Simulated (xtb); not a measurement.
H₂S, triplet, at the geometry of the source list (a higher spin typed on purpose: for a closed-shell molecule this is an excited state); xtb with GFN1-xTB.

Input for xtb:
```
$ xtb mol.xyz --gfn 1 --uhf 2 --acc 30 --json

# file mol.xyz
3

S     -0.03610000     0.61230000    -0.00000000
H     -0.93710000    -0.36240000    -0.00000000
H      0.97320000    -0.24990000     0.00000000
```

Output, abridged:

```
   ID    Z sym.   atoms
    1   16 S      1
    2    1 H      2, 3

           -------------------------------------------------
          |                Calculation Setup                |
           -------------------------------------------------

           -------------------------------------------------
          |                 G F N 1 - x T B                 |
           -------------------------------------------------

          ...................................................
          :                      SETUP                      :
          :.................................................:
          :  # basis functions                  14          :
          :  # atomic orbitals                  13          :
          :  # shells                            7          :
          :  # electrons                         8          :
          :  # halogen bonds                     0          :
          :  max. iterations                   250          :
          :  Hamiltonian                  GFN1-xTB          :
          :  restarted?                      false          :
          :  GBSA solvation                  false          :
          :  PC potential                    false          :
          :  electronic temp.          300.0000000     K    :
          :  accuracy                   30.0000000          :
          :  -> integral cutoff          0.2000000E+02      :
          :  -> integral neglect         0.3000000E-06      :
          :  -> SCF convergence          0.3000000E-04 Eh   :
          :  -> wf. convergence          0.6000000E-03 e    :
          :  Broyden damping             0.4000000          :
          :  net charge                          0          :
          :  unpaired electrons                  2          :
          ...................................................

 iter      E             dE          RMSdq      gap      omega  full diag
   1     -4.5159164 -0.451592E+01  0.454E+00    0.07       0.0  T
   2     -4.5273353 -0.114188E-01  0.260E+00    0.53       1.0  T
   3     -4.5277467 -0.411468E-03  0.112E+00    0.35       1.0  T
   4     -4.5278046 -0.578888E-04  0.126E-01    0.37       1.0  T
   5     -4.5278451 -0.405158E-04  0.375E-03    0.40      15.4  T
   6     -4.5278451 -0.237535E-07  0.194E-03    0.40      29.8  T
   7     -4.5278452 -0.442755E-08  0.685E-04    0.40      84.2  T

   *** convergence criteria satisfied after 7 iterations ***

 transition dipole moment (au) for excitation:           4           5
     X       Y       Z
  -0.0000   0.0000   0.0001  total (au/Debye):    0.000   0.000
 dE (eV)             :    7.205
 oscillator strength :  0.64154E-09

         :::::::::::::::::::::::::::::::::::::::::::::::::::::
         ::                     SUMMARY                     ::
         :::::::::::::::::::::::::::::::::::::::::::::::::::::
         :: total energy              -4.507349618113 Eh    ::
         :: gradient norm              0.101006151509 Eh/a0 ::
         :: HOMO-LUMO gap              0.400809342500 eV    ::
         ::.................................................::
         :: SCC energy                -4.527845151381 Eh    ::
         :: -> electrostatic           0.002881814529 Eh    ::
         :: repulsion energy           0.020791784721 Eh    ::
         :: dispersion energy         -0.000296251453 Eh    ::
         :: halogen bond corr.         0.000000000000 Eh    ::
         :: add. restraining           0.000000000000 Eh    ::
         :: total charge               0.000000000000 e     ::
         :::::::::::::::::::::::::::::::::::::::::::::::::::::

           -------------------------------------------------
          |                Property Printout                |
           -------------------------------------------------

    * Orbital Energies and Occupations

         #    Occupation            Energy/Eh            Energy/eV
      -------------------------------------------------------------
         1        2.0000           -0.8490705             -23.1044
         2        2.0000           -0.5233645             -14.2415
         3        2.0000           -0.4978658             -13.5476
         4        1.0000           -0.4059013             -11.0451
         5        0.9996           -0.1411179              -3.8400 (HOMO)
         6        0.0004           -0.1263884              -3.4392 (LUMO)
         7                         -0.0563556              -1.5335
         8                         -0.0502946              -1.3686
         9                         -0.0182380              -0.4963
        10                         -0.0182380              -0.4963
        11                         -0.0182380              -0.4963
        12                          0.3516681               9.5694
        13                          0.5586922              15.2028
      -------------------------------------------------------------
                  HL-Gap            0.0147295 Eh            0.4008 eV
             Fermi-level           -0.2928183 Eh           -7.9680 eV

  Mulliken/CM5 charges         n(s)   n(p)   n(d)
     1S    -0.07398 -0.20862   1.912  3.644  0.518
     2H     0.03705  0.10438   0.963  0.000  0.000
     3H     0.03693  0.10424   0.963  0.000  0.000

Wiberg/Mayer (AO) data.
largest (>0.10) Wiberg bond orders for each atom

 ---------------------------------------------------------------------------
     #   Z sym  total        # sym  WBO       # sym  WBO       # sym  WBO
 ---------------------------------------------------------------------------
     1  16 S    1.955 --     3 H    0.978     2 H    0.978
     2   1 H    1.015 --     1 S    0.978
     3   1 H    1.015 --     1 S    0.978
 ---------------------------------------------------------------------------

Topologies differ in total number of bonds
Writing topology from bond orders to xtbtopo.mol

 dipole moment from electron density (au)
     X       Y       Z
   0.0378  -0.6450   0.0000  total (Debye):    1.642

           -------------------------------------------------
          | TOTAL ENERGY               -4.507349618113 Eh   |
          | GRADIENT NORM               0.101006151509 Eh/α |
          | HOMO-LUMO GAP               0.400809342500 eV   |
           -------------------------------------------------

normal termination of xtb
```
